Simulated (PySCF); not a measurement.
Gas-phase reaction: 2 SiH + 5 C₄H₈ (cyclic) ⇌ 2 Si(CH₃)₄ + 3 C₄H₆ (cyclic)

Computed with PySCF (xtb for GFN2) and rigid-rotor harmonic-oscillator thermochemistry at 1 bar. The comparison is the NASA 1993 polynomial table, which mixes measured and estimated data. After a fit of one offset per element over all species, the range-separated, M06-2X, PBE0/def2-QZVP and CCSD(T)/def2-TZVPP enthalpies, where run, lie to one side of the table for Si(CH₃)₄ (+62 kJ/mol): a fault of the table's entry, another state or a shared error of the levels is possible; this was not checked at source. † marks an energy on the PBE0/def2-TZVP geometry and frequencies; other levels use their own. MP2 freezes the core. 6-31G* has spherical d functions here. Open shells (unrestricted): SiH (multiplicity 2); the rest are closed-shell singlets. GFN2 has no spin-polarisation term. Spin-orbit splitting is ignored; it lowers the true energy and changes the entropy of SiH. B3LYP is the form with VWN-RPA correlation. For this reaction the table lies outside the span of B3LYP, M06-2X, MP2, r2SCAN, ωB97M-V, ωB97X-V in their largest bases here; which side is off was not settled. MP2 isn't extrapolated to the basis-set limit. The table's entry may be an old estimate for SiH, C₄H₈ (cyclic), Si(CH₃)₄, C₄H₆ (cyclic) (not checked at source).

```csv
level,"ΔH°(298 K), kJ"
table,-998.4
B3LYP/6-31G*,-694.6
B3LYP/def2-TZVP†,___
BLYP/def2-TZVP†,-793.9
GFN2-xTB,-277.4
HF/6-31G*,___
M06-2X/def2-TZVP†,-808.8
MP2/def2-SVP†,___
PBE/def2-SVP,-731.3
PBE/def2-TZVP†,-790.7
PBE0/def2-TZVP,-774.9
ωB97X-V/def2-TZVP†,___
```

Question: Fill in the missing entries.

Answer: 
- B3LYP/def2-TZVP†, ΔH°(298 K), kJ: -791.1
- HF/6-31G*, ΔH°(298 K), kJ: -595.4
- MP2/def2-SVP†, ΔH°(298 K), kJ: -715.3
- ωB97X-V/def2-TZVP†, ΔH°(298 K), kJ: -793.0
